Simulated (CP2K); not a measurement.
# One shape, several levels: singlet CF+

Aim: a comparison of 5 runs (HF/3-21G, Pade/SZV-MOLOPT-SR-GTH, B3LYP/6-31G*, PM3, PM6) of singlet CF+. 

The results are computed with CP2K 2026.2.

6 further runs of the same task are left out: 3 that didn't finish, 3 set aside as unsound or not needed.

### Step 1. The system as given

CF+ has 2 atoms, charge +1, and is taken as a singlet. As SMILES of the parent species, `[C]F`. Geometry: relaxed at PBE0-D4/def2-TZVP. That shape belongs to the parent species and isn't relaxed for this state.

Bond lengths: C1–F2 1.268 Å.

### Step 2. The energy at HF/3-21G (run 1)

File calc.inp:

```
&GLOBAL
 PROJECT_NAME calc
 RUN_TYPE ENERGY
 PRINT_LEVEL MEDIUM
&END GLOBAL

&FORCE_EVAL
 METHOD QUICKSTEP
 &DFT
  BASIS_SET_FILE_NAME ./3_21g.basis
  POTENTIAL_FILE_NAME POTENTIAL
  CHARGE 1
  ! Quickstep
  &QS
   METHOD GAPW
   EPS_DEFAULT 1.0E-10
  &END QS
  &MGRID
   CUTOFF 280
   REL_CUTOFF 50
   NGRIDS 4
  &END MGRID
  &POISSON
   PERIODIC NONE
   POISSON_SOLVER MULTIPOLE
  &END POISSON
  &SCF
   SCF_GUESS ATOMIC
   EPS_SCF 1.0E-06
   MAX_SCF 50
   &OT
    MINIMIZER DIIS
    PRECONDITIONER FULL_SINGLE_INVERSE
   &END OT
   &OUTER_SCF
    EPS_SCF 1.0E-06
    MAX_SCF 8
   &END OUTER_SCF
  &END SCF
  &XC
   &XC_FUNCTIONAL NONE
   &END XC_FUNCTIONAL
   ! exact exchange
   &HF
    FRACTION 1
    &SCREENING
     EPS_SCHWARZ 1.0E-10
    &END SCREENING
    &MEMORY
     MAX_MEMORY 1050
    &END MEMORY
   &END HF
  &END XC
  ! extra output
  &PRINT
   &MOMENTS
    PERIODIC F
    REFERENCE COM
    MAX_MOMENT 1
   &END MOMENTS
   &MO_CUBES
    NLUMO 3
    NHOMO -1
    WRITE_CUBE F
   &END MO_CUBES
   &LOWDIN ON
   &END LOWDIN
   &HIRSHFELD OFF
   &END HIRSHFELD
  &END PRINT
 &END DFT
 ! structure
 &SUBSYS
  &CELL
   ABC 7 7 8.3
   PERIODIC NONE
  &END CELL
  &COORD
   SCALED T
   C    0.50000000   0.50000000   0.42360000
   F    0.50000000   0.50000000   0.57640000
  &END COORD
  &KIND C
   BASIS_SET 3-21G
   POTENTIAL ALL
   LEBEDEV_GRID 194
   RADIAL_GRID 100
  &END KIND
  &KIND F
   BASIS_SET 3-21G
   POTENTIAL ALL
   LEBEDEV_GRID 194
   RADIAL_GRID 100
  &END KIND
 &END SUBSYS
&END FORCE_EVAL
```

On the command line:

```
$ OMP_NUM_THREADS=1 cp2k.psmp calc.inp > calc.out
```

The program printed:

```text
CP2K| version string:                                       CP2K version 2026.2
[...]
 GLOBAL| Method name                                                        CP2K
[...]
 GLOBAL| Run type                                                         ENERGY
[...]
 DFT| Spin restricted Kohn-Sham (RKS) calculation                            RKS
 DFT| Multiplicity                                                             1
[...]
 DFT| Charge                                                                   1
[...]
 QS| Method:                                                                GAPW
[...]
 QS| Density cutoff [a.u.]:                                                140.0
[...]
 QS| Relative density cutoff [a.u.]:                                        25.0
[...]
                             - Atoms:                                          2
[...]
                             - Spherical basis functions:                     18
[...]
 Number of electrons:                                                         14
[...]
     1 OT DIIS     0.80E-01    0.2     1.79146555      -129.9086781733 -1.30E+02
[...]
    33 OT DIIS     0.80E-01    0.1     0.00000100      -136.0671565800 -4.80E-12
  *** SCF run converged in    33 steps ***
[...]
  Overlap energy of the core charge distribution:               0.00000013074683
  Self energy of the core charge distribution:               -133.67613630384938
  Core Hamiltonian energy:                                    -12.84554886533688
  Hartree energy:                                              23.73430278218397
  Exchange-correlation energy:                                  0.00000000000000
  Hartree-Fock Exchange energy:                               -14.65378015377790
[...]
 HOMO - LUMO gap [eV] :   18.009017
 ENERGY| Total FORCE_EVAL ( QS ) energy [hartree]           -136.067156580044468
[...]
```

Run time: 8.4 s. Hardware: 1 thread of Arm Neoverse V2, shared host; peak memory 0.3 GiB.

### Step 3. The energy at Pade/SZV-MOLOPT-SR-GTH (core potential) (run 2)

File molecule.xyz:

```xyz
2

C      0.000000     0.000000     0.003080
F      0.000000     0.000000     1.271320
```

File run.inp:

```
&GLOBAL
    PROJECT_NAME run
    RUN_TYPE ENERGY
    PRINT_LEVEL MEDIUM
&END

&FORCE_EVAL
    METHOD QS
    &DFT
        BASIS_SET_FILE_NAME BASIS_MOLOPT
        POTENTIAL_FILE_NAME GTH_POTENTIALS
        CHARGE 1
        MULTIPLICITY 1
        # Quickstep
        &QS
            METHOD GPW
            EPS_DEFAULT 1.0E-10
        &END
        # plane-wave cutoff in Ry
        &MGRID
            CUTOFF 400
            REL_CUTOFF 50
            NGRIDS 4
        &END
        # no periodic images
        &POISSON
            PERIODIC NONE
            POISSON_SOLVER MULTIPOLE
        &END
        &SCF
            SCF_GUESS ATOMIC
            EPS_SCF 1.0E-06
            MAX_SCF 80
            ADDED_MOS 10
            &DIAGONALIZATION
                ALGORITHM STANDARD
            &END
            &MIXING
                METHOD BROYDEN_MIXING
                ALPHA 0.4
                NBUFFER 8
            &END
        &END
        # exchange and correlation
        &XC
            &XC_FUNCTIONAL PADE
            &END
        &END
        &PRINT
            &MOMENTS
                PERIODIC F
                REFERENCE COM
                MAX_MOMENT 1
            &END
            &MO ON
                ENERGIES T
                OCCUPATION_NUMBERS T
                NDIGITS 6
                &EACH
                    QS_SCF 0
                &END
                ADD_LAST NUMERIC
            &END
            &HIRSHFELD OFF
            &END
        &END
    &END
    # atoms, cell and kinds
    &SUBSYS
        # box in angstrom
        &CELL
            ABC [angstrom] 7 7 8.3
            PERIODIC NONE
        &END
        &TOPOLOGY
            COORD_FILE_NAME molecule.xyz
            COORD_FILE_FORMAT XYZ
            &CENTER_COORDINATES
            &END
        &END
        &KIND C
            BASIS_SET SZV-MOLOPT-SR-GTH-q4
            POTENTIAL GTH-PADE-q4
        &END
        &KIND F
            BASIS_SET SZV-MOLOPT-SR-GTH-q7
            POTENTIAL GTH-PADE-q7
        &END
    &END
&END
```

On the command line:

```
$ OMP_NUM_THREADS=1 cp2k.psmp -i run.inp -o run.out
```

The program printed:

```text
CP2K| version string:                                       CP2K version 2026.2
[...]
 GLOBAL| Method name                                                        CP2K
[...]
 GLOBAL| Run type                                                         ENERGY
[...]
 DFT| Spin restricted Kohn-Sham (RKS) calculation                            RKS
 DFT| Multiplicity                                                             1
[...]
 DFT| Charge                                                                   1
[...]
 FUNCTIONAL| PADE:
 QS| Method:                                                                 GPW
[...]
 QS| Density cutoff [a.u.]:                                                200.0
[...]
 QS| Relative density cutoff [a.u.]:                                        25.0
[...]
                             - Atoms:                                          2
[...]
                             - Spherical basis functions:                      8
[...]
 Number of electrons:                                                         10
[...]
     1 NoMix/Diag. 0.40E+00    0.1     0.59907379       -28.7536921114 -2.88E+01
[...]
    14 Broy./Diag. 0.40E+00    0.2     0.00000090       -29.1632332208  4.29E-06
  *** SCF run converged in    14 steps ***
[...]
  Overlap energy of the core charge distribution:               0.00000006779465
  Self energy of the core charge distribution:                -76.19339472643153
  Core Hamiltonian energy:                                     20.07243999881067
  Hartree energy:                                              32.50021664850187
  Exchange-correlation energy:                                 -5.54249520944759
  Total energy:                                               -29.16323322077193
[...]
 ENERGY| Total FORCE_EVAL ( QS ) energy [hartree]            -29.163233220771925
[...]
```

It took 3.6 s on 1 thread of Arm Neoverse V2, shared host; peak memory 0.65 GiB.

Run 3 isn't shown in full; the table further down has it.

### Step 4. The energy at PM3 (run 4)

File job.inp:

```
&GLOBAL
    PROJECT job
    RUN_TYPE ENERGY
    PRINT_LEVEL MEDIUM
&END GLOBAL
&FORCE_EVAL
    METHOD QUICKSTEP
    &DFT
        CHARGE 1
        &QS
            METHOD PM3
            EPS_DEFAULT 1.0E-10
            &SE
                &COULOMB
                    CUTOFF [angstrom] 50
                    RC_RANGE [angstrom] 0
                &END COULOMB
                &EXCHANGE
                    CUTOFF [angstrom] 50
                    RC_RANGE [angstrom] 0
                &END EXCHANGE
            &END SE
        &END QS
        &POISSON
            PERIODIC NONE
            POISSON_SOLVER ANALYTIC
        &END POISSON
        &SCF
            SCF_GUESS ATOMIC
            EPS_SCF 1.0E-07
            MAX_SCF 80
            ADDED_MOS 2
            &DIAGONALIZATION
                ALGORITHM STANDARD
            &END DIAGONALIZATION
            &MIXING
                METHOD DIRECT_P_MIXING
                ALPHA 0.4
            &END MIXING
        &END SCF
        ! extra output
        &PRINT
            &MOMENTS
                PERIODIC F
                REFERENCE COM
                MAX_MOMENT 1
            &END MOMENTS
            &MO ON
                ENERGIES T
                OCCUPATION_NUMBERS T
                NDIGITS 6
                &EACH
                    QS_SCF 0
                &END EACH
                ADD_LAST NUMERIC
            &END MO
            &HIRSHFELD OFF
            &END HIRSHFELD
        &END PRINT
    &END DFT
    &SUBSYS
        &CELL
            ABC 10 10 11.3
            PERIODIC NONE
        &END CELL
        &COORD
            C      0.000000     0.000000     0.003080
            F      0.000000     0.000000     1.271320
        &END COORD
        &TOPOLOGY
            &CENTER_COORDINATES
            &END CENTER_COORDINATES
        &END TOPOLOGY
    &END SUBSYS
&END FORCE_EVAL
```

On the command line:

```
$ OMP_NUM_THREADS=1 cp2k.psmp -i job.inp -o job.out
```

The program printed:

```text
CP2K| version string:                                       CP2K version 2026.2
[...]
 GLOBAL| Method name                                                        CP2K
[...]
 GLOBAL| Run type                                                         ENERGY
[...]
                             - Atoms:                                          2
[...]
                             - Spherical basis functions:                      8
[...]
 Number of electrons:                                                         10
[...]
     1 P_Mix/Diag. 0.40E+00    0.0     1.09871632       -18.1933152456 -1.82E+01
[...]
    15 DIIS/Diag.  0.59E-07    0.0     0.00000004       -20.0446792376 -3.84E-13
  *** SCF run converged in    15 steps ***
  Core-core repulsion energy [eV]:                            230.60819456142076
  Core Hamiltonian energy [eV]:                              -896.24217407928916
  Two-electron integral energy [eV]:                          240.38103700470307
  Electronic energy [eV]:                                    -776.05165557693761
  Total energy [eV]:                                         -545.44346101551685
  Atomic reference energy [eV]:                               556.97672505051912
  Heat of formation [kcal/mol]:                               265.96340800932319
[...]
 SE_DIPOLE| Moment [Debye]          0.00000000       0.00000000       2.44602753
 SE_DIPOLE| Derivative [a.u.]       0.00000000       0.00000000       0.00000000
 ENERGY| Total FORCE_EVAL ( QS ) energy [hartree]            -20.044679237586735
[...]
```

Wall time 0.22 s (1 thread of Arm Neoverse V2, shared host).

### Step 5. The energy at PM6 (run 5)

molecule.xyz is that of step 3.

File calc.inp:

```
&GLOBAL
  PROJECT_NAME calc
  RUN_TYPE ENERGY
  PRINT_LEVEL MEDIUM
&END GLOBAL

&FORCE_EVAL
  METHOD QUICKSTEP
  &DFT
    CHARGE 1
    MULTIPLICITY 1
    # Quickstep
    &QS
      METHOD PM6
      EPS_DEFAULT 1.0E-10
      &SE
        &COULOMB
          CUTOFF [angstrom] 50
          RC_RANGE [angstrom] 0
        &END COULOMB
        &EXCHANGE
          CUTOFF [angstrom] 50
          RC_RANGE [angstrom] 0
        &END EXCHANGE
      &END SE
    &END QS
    &POISSON
      PERIODIC NONE
      POISSON_SOLVER ANALYTIC
    &END POISSON
    &SCF
      SCF_GUESS ATOMIC
      EPS_SCF 1.0E-06
      MAX_SCF 100
      ADDED_MOS 8
      &DIAGONALIZATION
        ALGORITHM STANDARD
      &END DIAGONALIZATION
      &MIXING
        METHOD DIRECT_P_MIXING
        ALPHA 0.4
      &END MIXING
    &END SCF
    # extra output
    &PRINT
      &MOMENTS
        PERIODIC F
        REFERENCE COM
        MAX_MOMENT 1
      &END MOMENTS
      &MO ON
        ENERGIES T
        OCCUPATION_NUMBERS T
        NDIGITS 6
        &EACH
          QS_SCF 0
        &END EACH
        ADD_LAST NUMERIC
      &END MO
      &HIRSHFELD OFF
      &END HIRSHFELD
    &END PRINT
  &END DFT
  &SUBSYS
    # box in angstrom
    &CELL
      ABC [angstrom] 12 12 13.3
      PERIODIC NONE
    &END CELL
    &TOPOLOGY
      COORD_FILE_NAME molecule.xyz
      COORD_FILE_FORMAT XYZ
      &CENTER_COORDINATES
      &END CENTER_COORDINATES
    &END TOPOLOGY
  &END SUBSYS
&END FORCE_EVAL
```

On the command line:

```
$ OMP_NUM_THREADS=1 cp2k.psmp -i calc.inp > calc.out 2>&1
```

The program printed:

```text
CP2K| version string:                                       CP2K version 2026.2
[...]
 GLOBAL| Method name                                                        CP2K
[...]
 GLOBAL| Run type                                                         ENERGY
[...]
 *** WARNING in qs_environment.F:2210 :: More added MOs requested than     ***
 *** available. The full set of unoccupied MOs will be used. Use           ***
 *** 'ADDED_MOS -1' to always use all available MOs and to get rid of this ***
[...]
                             - Atoms:                                          2
[...]
                             - Spherical basis functions:                      8
[...]
 Number of electrons:                                                         10
[...]
     1 P_Mix/Diag. 0.40E+00    0.0     1.09620725       -19.3974315890 -1.94E+01
[...]
    15 DIIS/Diag.  0.18E-06    0.0     0.00000039       -21.3471459215 -2.04E-10
  *** SCF run converged in    15 steps ***
  Core-core repulsion energy [eV]:                            246.92279291048627
  Core Hamiltonian energy [eV]:                              -936.98897331374235
  Two-electron integral energy [eV]:                          218.36159698290453
  Electronic energy [eV]:                                    -827.80817482229008
  Total energy [eV]:                                         -580.88538191180373
  Atomic reference energy [eV]:                               591.58880305051935
  Heat of formation [kcal/mol]:                               246.82677469035008
[...]
 SE_DIPOLE| Moment [Debye]         -0.00000000       0.00000000       3.14756588
 SE_DIPOLE| Derivative [a.u.]       0.00000000       0.00000000       0.00000000
 ENERGY| Total FORCE_EVAL ( QS ) energy [hartree]            -21.347145921498054
[...]
```

Run time: 0.22 s. Hardware: 1 thread of Arm Neoverse V2, shared host.

### Step 6. All runs side by side

```
run                                    level  core potential  scheme  energy (Eh)  HOMO energy (eV)  LUMO energy (eV)  HOMO–LUMO gap (eV)  wall time
  1                                 HF/3-21G            none    GAPW  -136.067157            -26.93             -8.92               18.01      8.4 s
  2  Pade/SZV-MOLOPT-SR-GTH (core potential)        GTH-PADE     GPW   -29.163233            -20.54            -16.49                4.04      3.6 s
  3       B3LYP/6-31G* (spherical functions)            none    GAPW  -137.421628            -22.03            -13.71                8.33      6.9 s
  4                                      PM3               –       –   -20.044679            -22.41             -9.14               13.27     0.22 s
  5                                      PM6               –       –   -21.347146            -22.74             -8.52               14.22     0.22 s
```

### Step 7. What came out

| quantity | value |
| --- | --- |
| run 5: total energy | -21.34715 Eh |
| run 5: HOMO energy | -22.74 eV |
| run 5: LUMO energy | -8.52 eV |
| run 5: HOMO–LUMO gap | 14.22 eV |
| run 5: heat of formation | 246.8 kcal/mol |

In words: The HOMO–LUMO gap runs from 4.04 eV (Pade/SZV-MOLOPT-SR-GTH) to 18.01 eV (HF/3-21G). The two ends differ in method and basis and core potential. Totals of different functionals can't be ranked against each other. Some runs of one species differ in core potentials or relativity; totals across that change don't compare. In run 2 the basis is minimal, so the values are rough. Force-field and semi-empirical energies have zeros of their own, so their totals don't compare. All runs together took 19 s, the longest 8.4 s.
